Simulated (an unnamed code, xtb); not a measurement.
System: ClF (charge 0, singlet). SMILES: ClF

Atoms: F1, Cl2. Bonds: F1-Cl2.

Optimised bond lengths (Å) and angles (degrees) at several levels: GFN-FF with xtb; GFN1-xTB with xtb; r2SCAN/def2-TZVP with the unnamed code; PBE0/def2-TZVP with the unnamed code; MP2/def2-TZVP with the unnamed code.

```tsv
coordinate	GFN-FF	GFN1-xTB	r2SCAN/def2-TZVP	PBE0/def2-TZVP	MP2/def2-TZVP
F1-Cl2	1.601	(withheld)	1.636	1.620	1.631
```

### Question
Some entries are withheld; supply them.

### Answer

- F1-Cl2, GFN1-xTB: 1.669
